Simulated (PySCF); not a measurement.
Isomers of C5H6O, one GFN2-xTB conformer each. Single-point energies are computed at PBE0/pcSseg-1 (PySCF, gas phase, no added dispersion term), electronic only.

Question: Rank them by PBE0/pcSseg-1 energy, lowest first (kcal/mol).
A. `CC1=COC=C1`
B. `[O:1]=[CH:2][C@H:3]1[C@H:4]2[CH2:5][C@@H:6]12` with O1–C2–C3–C4 144°
C. `[CH2:1]=[C:2]=[CH:3][C:4]([CH3:5])=[O:6]` with C2–C3–C4–C5 0°

Answer: A (0.0), C (25.7), B (43.6).

As drawn, the lowest has an aromatic ring, which the highest lacks; the highest has a three-membered ring and a C=O bond, which the lowest lacks. GFN2-xTB itself gives, in the same order: 0.0, 43.9, 57.7. Both levels put the same isomer lowest; measured from each level's own lowest isomer, the values differ by up to 18.2 kcal/mol (C=C=CC(C)=O: 43.9 against 25.7).

Question: Which frontier levels, dipoles and rotational constants go with these structures?

Answer: 
```tsv
SMILES	HOMO (eV, PBE0/pcSseg-1)	LUMO (eV)	dipole (D)	A, B, C (MHz)
Cc1ccoc1	-6.47	0.51	0.94	9052, 3418, 2520
C=C=CC(C)=O	-7.28	-1.48	3.69	8689, 2253, 1831
O=C[C@H]1[C@H]2C[C@@H]12	-6.91	-0.60	3.70	10962, 2419, 2299
```

Cost: 3 timed runs behind this (PBE0/pcSseg-1 NMR shielding; inputs of 12 atoms) took 10 to 14 s of wall time each, on one thread of Arm Neoverse V1 (where recorded). Some hosts were shared with other jobs.
